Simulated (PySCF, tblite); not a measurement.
## 2 × hydrogen chloride and ethanol

A gas-phase complex of 2 × hydrogen chloride and ethanol; neutral, singlet. The structure comes from a short search (6 tight-binding starts) and was relaxed by PBE0-D3(BJ)/def2-SVPD; another way of binding may lie lower. No frequency run checks that it is a minimum.

| part | name | SMILES | atoms | charge | multiplicity |
| --- | --- | --- | --- | --- | --- |
| 1 | hydrogen chloride | Cl | 1–2 | 0 | 1 |
| 2 | hydrogen chloride | Cl | 3–4 | 0 | 1 |
| 3 | ethanol | CCO | 5–13 | 0 | 1 |

```xyz
13

Cl   -0.245   -0.243    0.682
H    -0.480    1.087    0.984
Cl   -1.961    1.420   -1.790
H    -1.333    0.525   -1.055
C    -0.007    4.725    0.300
C     0.359    3.299    0.635
O    -0.789    2.536    1.016
H    -0.492    5.217    1.154
H    -0.688    4.764   -0.563
H     0.896    5.292    0.037
H     0.858    2.808   -0.216
H     1.038    3.251    1.496
H    -1.451    2.594    0.308
```
Atom numbers follow the order of the file, from 1.

Contacts between parts, classed by geometry: H2···O7 1.482 Å (hydrogen bond, 168°); H4···Cl1 2.189 Å (hydrogen bond, 157°); H13···Cl3 2.458 Å (hydrogen bond, 137°).

Deforming the relaxed parts to their shape here costs 3.4 kcal/mol, which the interaction energies leave out.

Interaction energies are complex less parts, with the parts frozen as they stand in it; counterpoise-corrected, in kcal/mol (PySCF).

(1) Give the interaction energy at each level run.

(2) What holds them together? Decompose the wB97M-D3(BJ)/def2-SVPD energy: frozen parts, their antisymmetrised product, then relaxation.

The parts were also relaxed and run alone, at the levels used for the complex: shieldings by PBE0/pcSseg-1; core levels by delta-SCF with SCAN, pcX-2 on the ionised atom and pcseg-1 elsewhere, spin-free X2C (2p3/2 is the spin-free 2p value less a third of a first-order spin-orbit splitting).

Values alone: Cl1–H2 bond (Å): 1.288; shielding of H2 (ppm): 30.34; shielding of O7 (ppm): 287.7; shielding of H4 (ppm): 30.34; shielding of Cl1 (ppm): 940.8; Cl1 2p3/2 core level (eV): 207.38; Cl3 2p3/2 core level (eV): 207.38; O7 1s core level (eV): 538.72.

(3) How do these values change when the complex forms?

Results:

(1) 
```json
{"level": "wB97M-D3(BJ)/def2-SVPD", "interaction": "-15.75", "superposition error removed": "-2.15"}
{"level": "PBE0-D3(BJ)/def2-SVPD", "interaction": "-18.81", "superposition error removed": "-2.26"}
```

(2) electrostatic -39.1, Pauli repulsion +58.9, orbital relaxation -33.9, dispersion correction -3.8 kcal/mol, which sum to the value before the counterpoise correction; the Pauli term holds the exchange-correlation of the frozen density too. Of the attraction, 51 % is electrostatic, 44 % is orbital relaxation, 5 % is dispersion correction.

(3) 
| property | alone | in the complex | change |
| --- | --- | --- | --- |
| Cl1–H2 bond (Å) | 1.288 | 1.384 | +0.095 |
| shielding of H2 (ppm) | 30.34 | 18.53 | -11.81 |
| shielding of O7 (ppm) | 287.7 | 250.9 | -36.8 |
| shielding of H4 (ppm) | 30.34 | 25.76 | -4.58 |
| shielding of Cl1 (ppm) | 940.8 | 931.9 | -8.9 |
| Cl1 2p3/2 core level (eV) | 207.38 | 205.77 | -1.61 |
| Cl3 2p3/2 core level (eV) | 207.38 | 206.69 | -0.69 |
| O7 1s core level (eV) | 538.72 | 539.94 | +1.23 |

Density functionals tend to overstate the lengthening and the red shift of so strongly bound an X–H bond.

Run times: on one thread of Arm Neoverse V1, PBE0/pcSseg-1 NMR shielding in PySCF, 17 s. The hosts were shared, so the times are rough.
